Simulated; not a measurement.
# Nudged elastic band run: CH₉AlSi

The input (input.yaml):

```yaml
crystal:
  periodic: [false, false, false]
  atoms:
    - { symbol: Al, position_ang: [-0.787464, 0.134289, -1.530282] }
    - { symbol: C, position_ang: [1.066902, 0.760458, -1.755273] }
    - { symbol: H, position_ang: [-1.196327, -1.343481, -1.934408] }
    - { symbol: H, position_ang: [-1.928231, 1.137897, -1.075424] }
    - { symbol: H, position_ang: [-0.392033, -0.574556, 0.886462] }
    - { symbol: Si, position_ang: [-0.297239, -0.674461, 2.367086] }
    - { symbol: H, position_ang: [1.214138, 1.144857, -2.771926] }
    - { symbol: H, position_ang: [1.797012, -0.04141, -1.613392] }
    - { symbol: H, position_ang: [1.31914, 1.57589, -1.071377] }
    - { symbol: H, position_ang: [1.132798, -0.66466, 2.742537] }
    - { symbol: H, position_ang: [-0.93395, -1.93864, 2.792223] }
    - { symbol: H, position_ang: [-0.994846, 0.483818, 2.963774] }
magnetization:
  spin_polarized: true
basis:
  gaussian: { orbitals: def2-SVP }
hamiltonian:
  xc: hf
neb:
  order_check: false
  images: 9
  f_tol: 0.03
  max_iterations: 60
  final_atoms:
    - { symbol: Al, position_ang: [-1.59379113, -0.6606822, -0.32520738] }
    - { symbol: C, position_ang: [1.62786866, 1.06201314, -1.43592092] }
    - { symbol: H, position_ang: [-1.27433864, -1.83174102, -1.34156759] }
    - { symbol: H, position_ang: [-2.43400839, 0.58030544, -0.83457853] }
    - { symbol: H, position_ang: [1.57490952, 1.1354914, -0.34905511] }
    - { symbol: Si, position_ang: [-0.83582529, -0.81753423, 2.03694364] }
    - { symbol: H, position_ang: [0.70536431, 1.43838399, -1.87990631] }
    - { symbol: H, position_ang: [1.78366474, 0.02316113, -1.7301592] }
    - { symbol: H, position_ang: [2.46327301, 1.66481896, -1.79172031] }
    - { symbol: H, position_ang: [0.60464915, -1.1852928, 2.1157111] }
    - { symbol: H, position_ang: [-1.60273922, -1.86928568, 2.76078761] }
    - { symbol: H, position_ang: [-1.01912672, 0.46036286, 2.774673] }
  initial_path:
    images:
      - { positions_ang: [[-0.787464, 0.134289, -1.530282], [1.066902, 0.760458, -1.755273], [-1.196327, -1.343481, -1.934408], [-1.928231, 1.137897, -1.075424], [-0.392033, -0.574556, 0.886462], [-0.297239, -0.674461, 2.367086], [1.214138, 1.144857, -2.771926], [1.797012, -0.04141, -1.613392], [1.31914, 1.57589, -1.071377], [1.132798, -0.66466, 2.742537], [-0.93395, -1.93864, 2.792223], [-0.994846, 0.483818, 2.963774]] }
      - { positions_ang: [[-0.84495701, 0.07474688, -1.39708962], [1.07277436, 0.71953983, -1.60882915], [-1.17137297, -1.34132121, -1.9247975], [-1.97697323, 1.08956125, -1.0954827], [-0.23514525, -0.43977611, 0.72770885], [-0.30631571, -0.63610733, 2.23843887], [1.0715041, 1.15320639, -2.55786749], [1.73270392, -0.09163596, -1.60974716], [1.44162734, 1.48965627, -0.98870425], [1.11812359, -0.62186649, 2.63588089], [-0.91305957, -1.8974011, 2.70007213], [-0.98900957, 0.50139857, 2.88041713]] }
      - { positions_ang: [[-0.90245002, 0.01520476, -1.26389724], [1.07864671, 0.67862165, -1.46238529], [-1.14641894, -1.33916142, -1.91518701], [-2.02571546, 1.0412255, -1.11554141], [-0.0782575, -0.30499623, 0.56895571], [-0.31539242, -0.59775366, 2.10979174], [0.9288702, 1.16155579, -2.34380899], [1.66839585, -0.14186191, -1.60610232], [1.56411468, 1.40342255, -0.9060315], [1.10344918, -0.57907297, 2.52922478], [-0.89216914, -1.85616219, 2.60792126], [-0.98317313, 0.51897914, 2.79706027]] }
      - { positions_ang: [[-0.95994304, -0.04433736, -1.13070486], [1.08451907, 0.63770348, -1.31594144], [-1.12146491, -1.33700163, -1.90557651], [-2.07445768, 0.99288975, -1.13560011], [0.07863024, -0.17021634, 0.41020256], [-0.32446913, -0.55939999, 1.98114461], [0.7862363, 1.16990518, -2.12975048], [1.60408777, -0.19208787, -1.60245748], [1.68660202, 1.31718882, -0.82335875], [1.08877476, -0.53627946, 2.42256866], [-0.87127871, -1.81492329, 2.5157704], [-0.9773367, 0.53655971, 2.7137034]] }
      - { positions_ang: [[-1.01743605, -0.10387949, -0.99751248], [1.09039143, 0.59678531, -1.16949759], [-1.09651088, -1.33484184, -1.89596602], [-2.12319991, 0.944554, -1.15565882], [0.23551799, -0.03543645, 0.25144942], [-0.33354584, -0.52104633, 1.85249748], [0.64360241, 1.17825457, -1.91569197], [1.53977969, -0.24231383, -1.59881264], [1.80908936, 1.2309551, -0.740686], [1.07410035, -0.49348594, 2.31591255], [-0.85038828, -1.77368438, 2.42361953], [-0.97150026, 0.55414028, 2.63034653]] }
      - { positions_ang: [[-1.07492906, -0.16342161, -0.8643201], [1.09626378, 0.55586714, -1.02305374], [-1.07155685, -1.33268205, -1.88635552], [-2.17194214, 0.89621825, -1.17571752], [0.39240574, 0.09934344, 0.09269627], [-0.34262256, -0.48269266, 1.72385034], [0.50096851, 1.18660397, -1.70163346], [1.47547162, -0.29253979, -1.59516779], [1.9315767, 1.14472137, -0.65801325], [1.05942594, -0.45069243, 2.20925644], [-0.82949785, -1.73244548, 2.33146866], [-0.96566383, 0.57172084, 2.54698966]] }
      - { positions_ang: [[-1.17870148, -0.26287373, -0.75649756], [1.20258476, 0.65709634, -1.10562717], [-1.11211321, -1.43249384, -1.77739793], [-2.22435539, 0.83303569, -1.10748972], [0.6289065, 0.30657303, 0.004346], [-0.4412631, -0.54966097, 1.786469], [0.54184767, 1.23695997, -1.73728803], [1.53711024, -0.2293996, -1.62216607], [2.03791596, 1.24874089, -0.88475466], [0.96847058, -0.5976125, 2.19054737], [-0.98414613, -1.75981352, 2.41733245], [-0.97635641, 0.54944925, 2.59252633]] }
      - { positions_ang: [[-1.28247389, -0.36232584, -0.64867501], [1.30890573, 0.75832554, -1.18820061], [-1.15266956, -1.53230564, -1.66844035], [-2.27676864, 0.76985313, -1.03926192], [0.86540725, 0.51380262, -0.08400428], [-0.53990365, -0.61662929, 1.84908766], [0.58272683, 1.28731598, -1.7729426], [1.59874887, -0.16625942, -1.64916436], [2.14425522, 1.35276041, -1.11149607], [0.87751522, -0.74453258, 2.1718383], [-1.1387944, -1.78718156, 2.50319624], [-0.98704898, 0.52717765, 2.638063]] }
      - { positions_ang: [[-1.38624631, -0.46177796, -0.54085247], [1.41522671, 0.85955474, -1.27077404], [-1.19322592, -1.63211743, -1.55948276], [-2.32918189, 0.70667057, -0.97103413], [1.10190801, 0.72103221, -0.17235456], [-0.6385442, -0.6835976, 1.91170632], [0.62360599, 1.33767198, -1.80859717], [1.66038749, -0.10311923, -1.67616264], [2.25059448, 1.45677992, -1.33823749], [0.78655986, -0.89145265, 2.15312924], [-1.29344267, -1.8145496, 2.58906003], [-0.99774156, 0.50490606, 2.68359966]] }
      - { positions_ang: [[-1.49001872, -0.56123008, -0.43302992], [1.52154768, 0.96078394, -1.35334748], [-1.23378228, -1.73192923, -1.45052518], [-2.38159514, 0.64348801, -0.90280633], [1.33840877, 0.92826181, -0.26070483], [-0.73718474, -0.75056591, 1.97432498], [0.66448515, 1.38802799, -1.84425174], [1.72202612, -0.03997905, -1.70316092], [2.35693375, 1.56079944, -1.5649789], [0.6956045, -1.03837273, 2.13442017], [-1.44809095, -1.84191764, 2.67492382], [-1.00843414, 0.48263446, 2.72913633]] }
      - { positions_ang: [[-1.59379113, -0.6606822, -0.32520738], [1.62786866, 1.06201314, -1.43592092], [-1.27433864, -1.83174102, -1.34156759], [-2.43400839, 0.58030544, -0.83457853], [1.57490952, 1.1354914, -0.34905511], [-0.83582529, -0.81753423, 2.03694364], [0.70536431, 1.43838399, -1.87990631], [1.78366474, 0.02316113, -1.7301592], [2.46327301, 1.66481896, -1.79172031], [0.60464915, -1.1852928, 2.1157111], [-1.60273922, -1.86928568, 2.76078761], [-1.01912672, 0.46036286, 2.774673]] }
```

Command:

```bash
$ dft run input.yaml --threads 2 --pin off --max-ram 3072MiB --backend cpu --events-out ev --progress --plain --runs-dir out
```

Output, in part (warnings, iteration lines, the closing report on the highest movable image, with atoms numbered from 0):

```
NEB end point (image 0): max|allowed force component| = 1.420e-2 eV/Å (the criterion of neb.relax_end_points is 1.000e-2)
NEB end point (image 10): max|allowed force component| = 2.894e-2 eV/Å (the criterion of neb.relax_end_points is 1.000e-2)
NEB iter   1: max|band force component| = 3.927e0 eV/Å  barrier→ = 3.0463 eV  barrier← = 3.1033 eV  Δτ_max = 0.2000 Å  (394 SCF iters)
NEB iter   2: max|band force component| = 1.569e0 eV/Å  barrier→ = 2.2918 eV  barrier← = 2.3488 eV  Δτ_max = 0.2000 Å  (281 SCF iters)
NEB iter   3: max|band force component| = 9.463e-1 eV/Å  barrier→ = 2.0731 eV  barrier← = 2.1301 eV  Δτ_max = 0.1137 Å  (279 SCF iters)
NEB iter   4: max|band force component| = 1.547e0 eV/Å  barrier→ = 1.9263 eV  barrier← = 1.9833 eV  CI = image 4  Δτ_max = 0.1964 Å  (287 SCF iters)
NEB iter   5: max|band force component| = 7.169e-1 eV/Å  barrier→ = 2.3210 eV  barrier← = 2.3780 eV  CI = image 4  Δτ_max = 0.1226 Å  (282 SCF iters)
NEB iter   6: max|band force component| = 1.038e0 eV/Å  barrier→ = 2.3343 eV  barrier← = 2.3913 eV  CI = image 4  Δτ_max = 0.0623 Å  (278 SCF iters)
NEB iter   7: max|band force component| = 2.914e-1 eV/Å  barrier→ = 2.3744 eV  barrier← = 2.4314 eV  CI = image 4  Δτ_max = 0.0619 Å  (269 SCF iters)
NEB iter   8: max|band force component| = 7.454e-2 eV/Å  barrier→ = 2.3732 eV  barrier← = 2.4302 eV  CI = image 4  Δτ_max = 0.1235 Å  (259 SCF iters)
NEB iter   9: max|band force component| = 2.180e-1 eV/Å  barrier→ = 2.3707 eV  barrier← = 2.4277 eV  CI = image 4  Δτ_max = 0.0622 Å  (281 SCF iters)
NEB iter  10: max|band force component| = 2.846e-1 eV/Å  barrier→ = 2.3677 eV  barrier← = 2.4247 eV  CI = image 4  Δτ_max = 0.0311 Å  (281 SCF iters)
NEB iter  11: max|band force component| = 1.513e-1 eV/Å  barrier→ = 2.3658 eV  barrier← = 2.4228 eV  CI = image 4  Δτ_max = 0.0311 Å  (268 SCF iters)
NEB iter  12: max|band force component| = 9.534e-2 eV/Å  barrier→ = 2.3641 eV  barrier← = 2.4211 eV  CI = image 4  Δτ_max = 0.0622 Å  (272 SCF iters)
NEB iter  13: max|band force component| = 6.493e-2 eV/Å  barrier→ = 2.3609 eV  barrier← = 2.4179 eV  CI = image 4  Δτ_max = 0.0622 Å  (274 SCF iters)
NEB iter  14: max|band force component| = 6.550e-2 eV/Å  barrier→ = 2.3581 eV  barrier← = 2.4151 eV  CI = image 4  Δτ_max = 0.0311 Å  (272 SCF iters)
NEB iter  15: max|band force component| = 5.904e-2 eV/Å  barrier→ = 2.3567 eV  barrier← = 2.4137 eV  CI = image 4  Δτ_max = 0.0311 Å  (273 SCF iters)
NEB iter  16: max|band force component| = 4.896e-2 eV/Å  barrier→ = 2.3554 eV  barrier← = 2.4124 eV  CI = image 4  Δτ_max = 0.0311 Å  (265 SCF iters)
NEB iter  17: max|band force component| = 5.100e-2 eV/Å  barrier→ = 2.3542 eV  barrier← = 2.4112 eV  CI = image 4  Δτ_max = 0.0621 Å  (269 SCF iters)
NEB iter  18: max|band force component| = 5.556e-2 eV/Å  barrier→ = 2.3518 eV  barrier← = 2.4088 eV  CI = image 4  Δτ_max = 0.0622 Å  (270 SCF iters)
NEB iter  19: max|band force component| = 6.068e-2 eV/Å  barrier→ = 2.3497 eV  barrier← = 2.4067 eV  CI = image 4  Δτ_max = 0.0622 Å  (275 SCF iters)
NEB iter  20: max|band force component| = 6.858e-2 eV/Å  barrier→ = 2.3479 eV  barrier← = 2.4049 eV  CI = image 4  Δτ_max = 0.0622 Å  (277 SCF iters)
NEB iter  21: max|band force component| = 6.499e-2 eV/Å  barrier→ = 2.3466 eV  barrier← = 2.4036 eV  CI = image 4  Δτ_max = 0.0621 Å  (274 SCF iters)
NEB iter  22: max|band force component| = 7.198e-2 eV/Å  barrier→ = 2.3453 eV  barrier← = 2.4023 eV  CI = image 4  Δτ_max = 0.0622 Å  (276 SCF iters)
NEB iter  23: max|band force component| = 5.505e-2 eV/Å  barrier→ = 2.3443 eV  barrier← = 2.4013 eV  CI = image 4  Δτ_max = 0.0768 Å  (274 SCF iters)
NEB iter  24: max|band force component| = 1.877e-2 eV/Å  barrier→ = 2.3439 eV  barrier← = 2.4009 eV  CI = image 4  Δτ_max = 0.0225 Å  (254 SCF iters)
NEB iter  25: max|band force component| = 5.912e-2 eV/Å  barrier→ = 2.3436 eV  barrier← = 2.4006 eV  CI = image 4  Δτ_max = 0.0559 Å  (28 SCF iters)
NEB iter  26: max|band force component| = 1.747e-2 eV/Å  barrier→ = 2.3434 eV  barrier← = 2.4004 eV  CI = image 4  Δτ_max = 0.0000 Å  (565 SCF iters)
Total energy: -15609.66989504 eV, -573.6447880284 hartree
Atom 0 at    -0.927207    -0.250026    -0.870492 Å, force    -0.000407     0.001178    -0.001144 eV/Å
Atom 1 at     0.967761     0.732273    -1.178816 Å, force    -0.003258     0.001922     0.001229 eV/Å
Atom 2 at    -0.882100    -1.694408    -1.489763 Å, force     0.000695    -0.000423     0.000805 eV/Å
Atom 3 at    -2.096870     0.800306    -0.905726 Å, force    -0.000211    -0.000942    -0.000263 eV/Å
Atom 4 at     0.362448     0.159612     0.078640 Å, force     0.001088    -0.001457     0.000593 eV/Å
Atom 5 at    -0.289202    -0.533015     1.739367 Å, force    -0.000446    -0.000638    -0.000073 eV/Å
Atom 6 at     0.710784     0.919174    -2.228229 Å, force     0.001905    -0.001499    -0.000928 eV/Å
Atom 7 at     1.868781     0.118785    -1.167255 Å, force     0.000708     0.001260     0.000129 eV/Å
Atom 8 at     1.171254     1.701484    -0.723117 Å, force    -0.000805     0.000274    -0.000110 eV/Å
Atom 9 at     0.893756    -1.358626     2.093256 Å, force    -0.000842    -0.001634    -0.000733 eV/Å
Atom 10 at    -1.511348    -1.302263     2.095249 Å, force    -0.000291     0.001858     0.000346 eV/Å
Atom 11 at    -0.268156     0.706705     2.556886 Å, force     0.001863     0.000102     0.000149 eV/Å
Dipole moment:     0.216501     0.141360    -0.155756 e Å
```

The run converged. The band force fell under the threshold earlier too, but the program's further tests of the path sent the band on. Neighbouring images differ by up to 2.1 eV, so the band resolves the path poorly. A vibrational analysis at the climbing image gives one clearly imaginary mode, 1776i cm⁻¹: a first-order saddle point. The orbitals stay closed-shell, which can raise the energy where a bond breaks towards radicals; this wasn't checked here.

Final band (atoms are numbered from 1 in the order of the input):

| image | path coordinate (Å) | energy (kJ/mol) | Al1–C2 (Å) | H5–Si6 (Å) | Al1–Si6 (Å) |
| --- | --- | --- | --- | --- | --- |
| 0 | 0.00 | 0.0 | 1.97 | 1.49 | 4.01 |
| 1 | 0.95 | -0.3 | 1.97 | 1.49 | 3.97 |
| 2 | 1.91 | 1.1 | 1.97 | 1.49 | 3.63 |
| 3 | 2.86 | 25.9 | 1.98 | 1.49 | 3.17 |
| 4 | 3.81 | 226.1 | 2.16 | 1.91 | 2.70 |
| 5 | 4.50 | 59.3 | 2.52 | 2.44 | 2.50 |
| 6 | 5.20 | 8.2 | 2.94 | 2.79 | 2.48 |
| 7 | 5.89 | -2.3 | 3.34 | 3.13 | 2.48 |
| 8 | 6.58 | -4.9 | 3.67 | 3.48 | 2.49 |
| 9 | 7.27 | -5.3 | 3.81 | 3.75 | 2.49 |
| 10 | 7.96 | -5.5 | 3.82 | 3.91 | 2.49 |

Time of the run: 3.1 min on 2 threads of Arm Neoverse V2 (shared host), peak memory 0.21 GiB.
